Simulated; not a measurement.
Molecule: CH$_{6}$NSi, charge 0, multiplicity 2. SMILES: CN[SiH2]
Geometry: optimised at B3LYP-D3(BJ)/def2-TZVP.

Wanted: enthalpy of formation at 298 K, in kcal/mol. Set-up: 6-311+G** with 5d, 6d on Na to Ar; frozen cores in correlated levels; spin-orbit terms left out; non-relativistic; open shells spin-unrestricted; no dispersion term unless named. CBS(X,Y): correlation extrapolated as X^-3; Hartree-Fock from the larger set. Ab initio and DFT rows: single points at B3LYP-D3(BJ) geometries, with unscaled harmonic terms from B3LYP/6-31G* at its own minima, enthalpies of formation by atomisation with measured atoms.

```
species   coefficient  E at B3LYP/6-311+G**, Eh  E at PBE0/def2-TZVPD, Eh  H(298 K) - E, kcal/mol
--------  -----------  ---------------------------------  ---------------------------------  ----------------------
CN[SiH2]           +1                         -385.98305                         -385.72917                   47.67
C atom             -1                          -37.85727                          -37.80543                       -
H atom             -6                           -0.50216                           -0.50104                       -
N atom             -1                          -54.60072                          -54.54388                       -
Si atom            -1                         -289.39468                         -289.24952                       -
```

The atoms take no thermal term, since their enthalpies of formation at 0 K are used: the result is the sum of coefficient times E, plus the molecule's thermal term, plus number times (enthalpy of formation minus H(298) - H(0)) over the atoms. Measured values of the atoms (G2/97 table in ASE), kcal/mol:

| atom | number | enthalpy of formation of the gas at 0 K | H(298) - H(0) of the element's standard state |
|---|---|---|---|
| C | 1 | 169.98 | 0.25 |
| H | 6 | 51.63 | 1.01 |
| N | 1 | 112.53 | 1.04 |
| Si | 1 | 106.60 | 0.76 |

Coupled cluster is a level with limits of its own, used here on species with T1 under 0.025 (0.045 for open shells) and stable references: CCSD(T)/CBS(aug-cc-pV(T+d)Z,aug-cc-pV(Q+d)Z). Value to compare with, CCSD(T)/CBS(aug-cc-pV(T+d)Z,aug-cc-pV(Q+d)Z): 30.5 kcal/mol. 1 Eh = 627.5095 kcal/mol.

Question: Compute it at each level from the table, and compare with CCSD(T)/CBS(aug-cc-pV(T+d)Z,aug-cc-pV(Q+d)Z).

Answer: 
- B3LYP/6-311+G**: the sum of coefficient times E is -1.11742 Eh, or -701.19 kcal/mol; the thermal terms add 47.67; the atoms' measured terms add 690.78. Result: 37.3 kcal/mol. Its difference against CCSD(T)/CBS(aug-cc-pV(T+d)Z,aug-cc-pV(Q+d)Z) is 6.8 kcal/mol.
- PBE0/def2-TZVPD: the sum of coefficient times E is -1.12410 Eh, or -705.38 kcal/mol; the thermal terms add 47.67; the atoms' measured terms add 690.78. Result: 33.1 kcal/mol. Its difference against CCSD(T)/CBS(aug-cc-pV(T+d)Z,aug-cc-pV(Q+d)Z) is 2.6 kcal/mol.
